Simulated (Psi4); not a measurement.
CCl4, charge -1, doublet, at the geometry of the source list (a state made from the parent by changing its charge; the spin is typed, not shown lowest) (a gas-phase anion, which may not be bound at this level). Base run: MP2/3-21G (Psi4).

The Psi4 input:
```
memory 2 GB

molecule {
-1 2
Cl    1.34770000   -1.14200000   -0.09100000
C     0.00000000    0.00000000    0.00000000
Cl    0.62720000    1.65390000   -0.00550000
Cl   -1.06420000   -0.23160000   -1.39380000
Cl   -0.91080000   -0.28030000    1.49020000
}

set {
  basis 3-21g
  reference uhf
}

energy('mp2')
print_variables()
```

Each row names what was changed in the base input (with any setting that the change needs).

```csv
change,ΔE vs base (mEh),MP2 correlation (Eh),basis functions,core-seconds (rough),outcome
base,0.000,-0.29949,61,5,converged
puream = off,-0.023,-0.29952,61,5,converged
method = cisd,-,-,-,-,input refused
method = omp2,-4.137,-0.29949,61,30,converged
puream = on,0.056,-0.29949,61,4,converged
method = scs-mp2,8.344,-0.29951,61,5,converged
method = mp3,-13.559,-0.29949,61,8,converged
method = lccd,-24.261,-0.29951,61,30,converged
scf_type = pk; mp2_type = conv,-0.412,-0.29951,61,5,converged
method = ccsd(t),-32.288,-0.29951,61,200,converged
```

Open shells are given as the SCF converged; they aren't shown to be the lowest states, and a large step between rows can be another state.

A gas-phase anion may not be bound at this level; its values then depend on the basis.

- method = cisd: ended with `psi4.driver.p4util.exceptions.MissingMethodError: Method=cisd is not available for any derivative level under conditions CI_TYPE=CONV, REFERENCE=UHF, FREEZE_CORE=FALSE, QC_MODULE=(auto). See https://psicode.org/psi4manual/master/introduction.html#ss-cisd. Or d`
